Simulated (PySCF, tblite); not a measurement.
Isomers of C4H7OS (doublet state). Computed with GFN2-xTB (tblite): harmonic, unscaled wavenumbers at the GFN2-xTB geometry, gas phase. This tight-binding method is rough: wavenumbers can miss measured ones by several per cent, in bad cases by 10 to 20. Modes of hydrogen on sulfur can be 10 to 20 % off. One conformer each. Open shells enter through the occupations alone, without spin polarisation, and single modes of such species can be off by tens of per cent.

Electronic energies: B3LYP/pcH-1 single points on the GFN2-xTB geometries (PySCF, gas phase).

```
       SMILES  electronic energy, lowest = 0 (kJ/mol)
   CS[C]1CCO1                                   168.0
C[C](S)C(C)=O                                     0.0
    CCOC[C]=S                                   148.3
```

How do GFN2-xTB zero-point energies change the relative energies?

| SMILES | ZPE (kJ/mol) | of it from modes above 1550 cm⁻¹ | electronic (kJ/mol) | with ZPE, lowest = 0 (kJ/mol) | lowest mode (cm⁻¹) | rings |
| --- | --- | --- | --- | --- | --- | --- |
| C[C](S)C(C)=O | 254.2 | 132.0 | 0.0 | 0.0 | 94 | 0 |
| CCOC[C]=S | 262.5 | 122.3 | 148.3 | 156.5 | 66 | 0 |
| CS[C]1CCO1 | 264.3 | 125.8 | 168.0 | 178.0 | 69 | 1 |

The zero-point energies span 10.1 kJ/mol, from `C[C](S)C(C)=O` to `CS[C]1CCO1`. The order is unchanged.

And how do the electronic energies of GFN2-xTB itself compare?

`C[C](S)C(C)=O` 0.0; `CCOC[C]=S` 132.0; `CS[C]1CCO1` 98.2 kJ/mol, lowest = 0. Against the energies above, taken from the same isomer `C[C](S)C(C)=O`, the largest difference is 69.8 kJ/mol.

What do entropy and thermal enthalpy add at 298.15 K and 1 bar (rigid rotor, harmonic oscillator, one conformer each)?

```csv
SMILES,point group,symmetry number,S (J/(mol K)),H − H(0) (kJ/mol),ZPE + H − H(0) − TS (kJ/mol)
C[C](S)C(C)=O,Cs,1,370.2,23.61,167.5
CCOC[C]=S,Cs,1,374.1,22.75,173.7
CS[C]1CCO1,C1,1,357.9,21.24,178.8
```

S holds R ln(2S + 1) for the spin.

Wall time of the runs with 13 atoms in the input: PySCF (3 runs), 98 s to 1.7 min each. They ran on one thread of AMD EPYC or Intel Xeon at 2.5 GHz. Each time covers all that its run computed. The hosts were shared with other jobs, which can slow a run.
